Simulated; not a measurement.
A nudged elastic band was laid between two geometries of CH4BF + H2 (9 atoms, charge 0, multiplicity 1).

Theory: RKS PBE-D4/def2-SVP.

```json
{"movable images": "5", "climbing image": "yes", "spring": "5.0 eV/Å²", "optimiser": "quadratic models (default)", "start path": "through a guess of the saddle point", "force threshold": "0.05 eV/Å", "iteration limit": "60", "end points": "relaxed"}
```

Image 0:

```xyz
9
Properties=species:S:1:pos:R:3
B 0.058 0.335 0.383
C 0.000 0.518 1.933
H -1.007 0.379 2.372
H 0.706 -0.196 2.412
H 0.383 1.526 2.206
H 1.081 0.469 -0.274
F -1.043 0.020 -0.310
H -0.554 -2.572 0.192
H -0.087 -3.051 0.573
```

Image 6:

```xyz
9
Properties=species:S:1:pos:R:3
B -0.032 -0.563 -0.692
C -0.043 -0.093 2.462
H -0.520 -0.240 3.449
H 0.992 0.269 2.598
H -0.622 0.650 1.883
H 1.169 -0.382 -0.614
F -0.804 0.499 -0.898
H -0.576 -1.651 -0.627
H -0.027 -1.062 1.927
```

**Question.** What changes between the two ends?

**Answer.** Bonds broken: B1–C2, H8–H9. Bonds formed: B1–H8, C2–H9. CH4BF + H2 becomes BFH2 + CH4.

**Question.** What energy profile does the band end with?

**Answer.** The forces met the threshold. The highest image is number 3 of 0 to 6, 1.01 eV above the first end and 1.07 eV above the last; the last end lies 0.06 eV below the first. A vibrational analysis at the climbing image gives one clearly imaginary mode, 1032i cm⁻¹: a first-order saddle point. The orbitals stay closed-shell, which can raise the energy where a bond breaks towards radicals; this wasn't checked here.

```csv
image,path coordinate (Å),energy (eV),B1–C2 (Å),H8–H9 (Å),B1–H8 (Å)
0,0.00,0.00,1.56,0.77,2.98
1,0.97,0.02,1.56,0.77,2.75
2,1.95,0.18,1.58,0.78,2.05
3,2.92,1.01,1.77,1.12,1.33
4,3.80,0.12,2.45,1.80,1.22
5,4.68,-0.05,3.04,2.36,1.22
6,5.56,-0.06,3.19,2.68,1.22
```

**Question.** What is the geometry of the highest image?

**Answer.** 
```xyz
9
Properties=species:S:1:pos:R:3:forces:R:3
B -0.017 -0.322 0.182 0.00 0.00 0.00
C -0.015 -0.032 1.928 0.00 0.00 0.00
H -0.886 -0.331 2.548 0.00 0.00 0.00
H 0.926 -0.321 2.430 0.00 0.00 0.00
H -0.059 1.071 1.836 0.00 0.00 0.00
H 1.125 -0.144 -0.196 0.00 0.00 0.00
F -1.071 0.337 -0.405 0.00 0.00 0.00
H -0.180 -1.635 0.073 0.00 0.00 0.00
H -0.286 -1.195 1.092 0.00 0.00 0.00
```

**Question.** What are the harmonic wavenumbers there?

**Answer.** 1032i, 177, 320, 631, 730, 859, 878, 972, 1023, 1123, 1170, 1220, 1272, 1391, 1411, 2089, 2325, 2564, 2979, 3074, 3113 cm⁻¹.

Time of the run: 110 s on 1 thread of Arm Neoverse V2, on a shared host, peak memory 0.12 GiB.
